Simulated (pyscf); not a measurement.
H₂S (SMILES S) + GeH₂ (SMILES [GeH2]) [singlet] + HF (SMILES F) → HS–GeH₃ (SMILES [SH][GeH3]) + HF (SMILES F) (multi-bond step; singlet surface; H–S, F–H broken, Ge–S, Ge–H, F–H formed). PySCF, gas phase, ωB97X-D3(BJ)/def2-SVP geometries. MP2 and CC: frozen core, UHF for open shells. ΔMP2 is the change of the MP2 total energy from the triple- to the quadruple-zeta basis. Energies in eV from the separated reactants.

```json
[
 {"level": "B3LYP-D3(BJ)/def2-TZVP", "barrier": "-0.56", "reaction energy": "-2.06"},
 {"level": "PBE0-D3(BJ)/def2-TZVP", "barrier": "-0.81", "reaction energy": "-2.30"},
 {"level": "M06-2X/def2-TZVP", "barrier": "___", "reaction energy": "-2.19"},
 {"level": "ωB97M-D3(BJ)/def2-TZVP", "barrier": "-0.36", "reaction energy": "-2.06"},
 {"level": "MP2/def2-QZVPP", "barrier": "-0.55", "reaction energy": "-2.39"},
 {"level": "CCSD/def2-TZVPP", "barrier": "-0.08", "reaction energy": "-2.17"},
 {"level": "CCSD(T)/def2-TZVPP + ΔMP2(QZVPP)", "barrier": "___", "reaction energy": "___"}
]
```

Question: What belongs in the gaps?

Answer: 
- M06-2X/def2-TZVP, barrier: -0.40
- CCSD(T)/def2-TZVPP + ΔMP2(QZVPP), barrier: -0.31
- CCSD(T)/def2-TZVPP + ΔMP2(QZVPP), reaction energy: -2.20

On the reactant side the descent ends in an adduct with a Ge–S contact, 1.23 eV under the separated species and 0.60 eV under the saddle at ωB97X-D3(BJ)/def2-TZVP. On the product side the descent ends in a complex, 0.29 eV under the separated species and 2.05 eV under the saddle at ωB97X-D3(BJ)/def2-TZVP. At B3LYP-D3(BJ), PBE0-D3(BJ), M06-2X, ωB97M-D3(BJ)/def2-TZVP, MP2, CCSD, CCSD(T) the saddle lies under the separated reactants, which points to a path from their complex (located at ωB97X-D3(BJ) alone). What is counted as formed (Ge–S) is already present as a longer contact in the reactant adduct; forming that adduct is a step of its own. At ωB97X-D3(BJ)/def2-TZVP the barrier from the zero used here is -0.64 eV. This is the saddle that the search found; another between the same sides may lie lower. The CCSD(T) − MP2 part came from the unnamed code, without density fitting, on the same reference. The frozen core leaves the outer d or s,p core shells of the metals and heavy elements correlated in the MP2 and CC values, and def2-TZVPP describes them poorly, which can shift differences by a few kcal/mol. Elements up to Kr have no core potential and no relativistic terms here.
